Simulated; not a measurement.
A run for the program: R-wB97X-V/def2-TZVPPD on SiH4 (SMILES [SiH4]) with ghost functions, monomers drawn apart or pushed together. Files ending in .json are basis or fitting sets from the Basis Set Exchange.

Input:
```yaml
crystal:
  periodic: [false, false, false]
  atoms:
    - {symbol: Si, position_ang: [-0.18064048, -0.03076817, 0.10956112]}
    - {symbol: H, position_ang: [-0.64126556, -1.42512559, 0.28734278]}
    - {symbol: H, position_ang: [-1.04138539, 0.88637235, 0.88805706]}
    - {symbol: H, position_ang: [-0.26707869, 0.32864671, -1.32622388]}
    - {symbol: H, position_ang: [1.22299109, 0.09719007, 0.55753173]}
basis:
  gaussian:
    orbitals: def2-TZVPPD.json
    ghost_atoms:
      - {symbol: C, position_ang: [0.22028244, -1.24026804, 4.95683217]}
      - {symbol: C, position_ang: [0.25488179, 0.04040142, 5.17929235]}
      - {symbol: C, position_ang: [0.28747268, 1.32249622, 5.38856565]}
      - {symbol: H, position_ang: [1.10341398, -1.77886331, 4.63295036]}
      - {symbol: H, position_ang: [-0.69212226, -1.81044520, 5.08738043]}
      - {symbol: H, position_ang: [0.52894807, 1.72921078, 6.36368004]}
      - {symbol: H, position_ang: [0.07312019, 2.02470623, 4.59110340]}
hamiltonian:
  xc: {name: wB97X-V}
scf: {lower_state_search: off}
```

The head of its log:

```
Functional definition: wB97X-V
[...]
these checks for a lower state are left out or cut short: stability, starts, cluster_reference, orbital_swaps, neighbouring_geometries, increment
integrals: 0.27 GiB planned
1227 factors; their error is unknown
integrals: 0.31 GiB planned
415 factors; integrals over basis functions are off by at most 3.7e-5 eV
mean field: 1.50 GiB planned
mean field evaluation 1: about -7941.2000 eV, gradient 5.9e0 eV
mean field evaluation 2: about -7941.3620 eV, gradient 1.4e0 eV
```

Task: Predict the final total energy.

Result: -291.8405 hartree.
